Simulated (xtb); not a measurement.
**doublet C2H7Al+ at 3 levels**

Aim: a comparison of 3 runs (GFN2-xTB, GFN0-xTB, GFN1-xTB) of doublet C2H7Al+. 

Program for the calculation: xtb 6.7.1.

6 further runs of the same task are left out: 6 set aside as unsound or not needed.

### 1 The system as given

C2H7Al+: 10 atoms, total charge +1, spin state doublet. As SMILES of the parent species, `[H][Al]([CH3])[CH3]`. Geometry: a GFN2-xTB relaxation, a rough one for these elements and not checked as a minimum. That shape belongs to the parent species and isn't relaxed for this state.

Bond lengths: Al1–C2 1.990 Å, Al1–C6 1.990 Å, C2–H3 1.097 Å, C2–H4 1.096 Å, C2–H5 1.097 Å, C6–H7 1.096 Å, C6–H8 1.096 Å, C6–H9 1.097 Å, Al1–H10 1.553 Å. Some angles: C2–Al1–C6 128.0°, Al1–C2–H3 113.0°, Al1–C2–H4 113.3°, Al1–C2–H5 111.2°, C2–Al1–H10 116.1°, C6–Al1–H10 115.9°, Al1–C6–H7 113.3°, Al1–C6–H8 113.2°, Al1–C6–H9 111.0°, H3–C2–H4 105.9°.

### 2 Energy and forces at GFN2-xTB (run 1)

Input file mol.xyz:

```xyz
10
start
Al    -0.328150    -0.559670    -0.003950
C      1.655670    -0.712600    -0.001960
H      2.116600    -0.290830     0.899490
H      2.130080    -0.202200    -0.848360
H      1.972350    -1.761810    -0.051500
C     -1.428840     1.097750     0.002520
H     -1.312950     1.697900    -0.907600
H     -1.192160     1.769420     0.836240
H     -2.496880     0.860620     0.084490
H     -1.115730    -1.898580    -0.009390
```

The run is started by

```bash
$ xtb mol.xyz --gfn 2 --chrg 1 -u 1 --grad > run.log
```

The log of the run:

```text
* xtb version 6.7.1
[...]
          :  # basis functions                  25          :
[...]
          :  # electrons                        17          :
[...]
          :  Hamiltonian                  GFN2-xTB          :
[...]
          :  net charge                          1          :
          :  unpaired electrons                  1          :
[...]
   *** convergence criteria satisfied after 17 iterations ***
[...]
         ::                     SUMMARY                     ::
         :::::::::::::::::::::::::::::::::::::::::::::::::::::
         :: total energy              -8.399303682485 Eh    ::
         :: gradient norm              0.026666400227 Eh/a0 ::
         :: HOMO-LUMO gap              5.089369013172 eV    ::
         ::.................................................::
         :: SCC energy                -8.521594956116 Eh    ::
         :: -> isotropic ES            0.111035886239 Eh    ::
         :: -> anisotropic ES         -0.017130689551 Eh    ::
         :: -> anisotropic XC         -0.002445721709 Eh    ::
         :: -> dispersion             -0.002559767825 Eh    ::
         :: repulsion energy           0.122291273631 Eh    ::
         :: add. restraining           0.000000000000 Eh    ::
         :: total charge               1.000000000000 e     ::
         :::::::::::::::::::::::::::::::::::::::::::::::::::::
[...]
         9        1.4467           -0.5987000             -16.2915 (HOMO)
        10                         -0.4116691             -11.2021 (LUMO)
[...]
          | TOTAL ENERGY               -8.399303682485 Eh   |
          | GRADIENT NORM               0.026666400227 Eh/α |
          | HOMO-LUMO GAP               5.089369013172 eV   |
           -------------------------------------------------
[...]
```

Standard error:

```text
normal termination of xtb
```

Wall time 0.042 s (1 thread of Intel Xeon Platinum 8259CL at 2.50GHz (Skylake/Cascade Lake), shared host).

### 3 Energy and gradient at GFN0-xTB (run 2)

Input file in.coord:

```
$coord angs
    -0.3281500    -0.5596700    -0.0039500  Al
     1.6556700    -0.7126000    -0.0019600  C
     2.1166000    -0.2908300     0.8994900  H
     2.1300800    -0.2022000    -0.8483600  H
     1.9723500    -1.7618100    -0.0515000  H
    -1.4288400     1.0977500     0.0025200  C
    -1.3129500     1.6979000    -0.9076000  H
    -1.1921600     1.7694200     0.8362400  H
    -2.4968800     0.8606200     0.0844900  H
    -1.1157300    -1.8985800    -0.0093900  H
$end
```

The run is started by

```bash
$ xtb in.coord --grad --chrg 1 --uhf 1 --gfn 0 > in.out
```

The log of the run:

```text
* xtb version 6.7.1
[...]
          :  # basis functions                  32          :
[...]
          :  # electrons                        17          :
[...]
 Zeroth order Hamiltonian       ...        0 min,  0.000 sec ( 13.147%)
[...]
         ::                     SUMMARY                     ::
         :::::::::::::::::::::::::::::::::::::::::::::::::::::
         :: total energy              -7.681079846712 Eh    ::
         :: gradient norm              0.042415265975 Eh/a0 ::
         :: HOMO-LUMO gap              4.678338002601 eV    ::
         ::.................................................::
         :: H0 energy                 -9.112303787962 Eh    ::
         :: repulsion energy           0.127937658778 Eh    ::
         :: electrostat energy         1.304563099351 Eh    ::
         :: -> Gsolv                   0.000000000000 Eh    ::
         ::    -> Gsasa                0.000000000000 Eh    ::
         ::    -> Gshift               0.000000000000 Eh    ::
         :: dispersion energy         -0.001276816879 Eh    ::
         :: short-range corr.          0.000000000000 Eh    ::
         :: add. restraining           0.000000000000 Eh    ::
         :: total charge               1.000000000000 e     ::
         :::::::::::::::::::::::::::::::::::::::::::::::::::::
[...]
         9        1.0000           -0.4292123             -11.6795 (HOMO)
        10                         -0.2572865              -7.0011 (LUMO)
[...]
          | TOTAL ENERGY               -7.681079846712 Eh   |
          | GRADIENT NORM               0.042415265975 Eh/α |
          | HOMO-LUMO GAP               4.678338002601 eV   |
           -------------------------------------------------
[...]
```

Standard error:

```text
normal termination of xtb
```

It took 0.038 s on 1 thread of Intel Xeon Platinum 8259CL at 2.50GHz (Skylake/Cascade Lake), shared host.

### 4 Energy and forces at GFN1-xTB (run 3)

Input file coord:

```
$coord
     -0.620113627796     -1.057623020169     -0.007464418192  al
      3.128762852759     -1.346618836408     -0.003703863204  c
      3.999794315383     -0.549589048825      1.699789751840  h
      4.025267823543     -0.382102622399     -1.603168055088  h
      3.727201321906     -3.329338383627     -0.097320895418  h
     -2.700116275910      2.074446853308      0.004762109834  c
     -2.481115915327      3.208565987002     -1.715115430710  h
     -2.252855896734      3.343719199435      1.580264574457  h
     -4.718419366056      1.626336097375      0.159662960270  h
     -2.108424129029     -3.587796225692     -0.017744528310  h
$end
```

The run is started by

```bash
$ xtb coord --chrg 1 --uhf 1 --json --gfn 1 --grad --parallel 1 | tee out.txt
```

The log of the run:

```text
* xtb version 6.7.1
[...]
          :  # basis functions                  32          :
[...]
          :  # electrons                        17          :
[...]
          :  Hamiltonian                  GFN1-xTB          :
[...]
          :  net charge                          1          :
          :  unpaired electrons                  1          :
[...]
   *** convergence criteria satisfied after 15 iterations ***
[...]
         ::                     SUMMARY                     ::
         :::::::::::::::::::::::::::::::::::::::::::::::::::::
         :: total energy              -8.724830839133 Eh    ::
         :: gradient norm              0.037835528886 Eh/a0 ::
         :: HOMO-LUMO gap              5.732900232059 eV    ::
         ::.................................................::
         :: SCC energy                -8.835054144968 Eh    ::
         :: -> electrostatic           0.103628253142 Eh    ::
         :: repulsion energy           0.112422587735 Eh    ::
         :: dispersion energy         -0.002199281899 Eh    ::
         :: halogen bond corr.         0.000000000000 Eh    ::
         :: add. restraining           0.000000000000 Eh    ::
         :: total charge               1.000000000000 e     ::
         :::::::::::::::::::::::::::::::::::::::::::::::::::::
[...]
         9        1.2120           -0.6371487             -17.3377 (HOMO)
        10                         -0.4264685             -11.6048 (LUMO)
[...]
          | TOTAL ENERGY               -8.724830839133 Eh   |
          | GRADIENT NORM               0.037835528886 Eh/α |
          | HOMO-LUMO GAP               5.732900232059 eV   |
           -------------------------------------------------
[...]
```

Standard error:

```text
normal termination of xtb
```

Wall time 0.038 s (1 thread of Intel Xeon Platinum 8259CL at 2.50GHz (Skylake/Cascade Lake), shared host).

### 5 All runs side by side

| run | level | energy (Eh) | HOMO energy (eV) | LUMO energy (eV) | dispersion energy (kJ/mol) | wall time |
| --- | --- | --- | --- | --- | --- | --- |
| 1 | GFN2-xTB | -8.399304 | -16.29 | -11.20 | -6.72 | 0.042 s |
| 2 | GFN0-xTB | -7.681080 | -11.68 | -7.00 | -3.35 | 0.038 s |
| 3 | GFN1-xTB | -8.724831 | -17.34 | -11.60 | -5.77 | 0.038 s |

### 6 Summary of results

| quantity | value |
| --- | --- |
| run 3: total energy | -8.72483 Eh |
| run 3: HOMO energy (partly filled) | -17.34 eV |
| run 3: LUMO energy | -11.60 eV |
| run 3: dispersion energy | -5.77 kJ/mol |
| run 3: largest force on an atom | 1.130 eV/Å |

Force-field and semi-empirical energies have zeros of their own, so their totals don't compare. All runs together took 0.12 s, the longest 0.042 s.
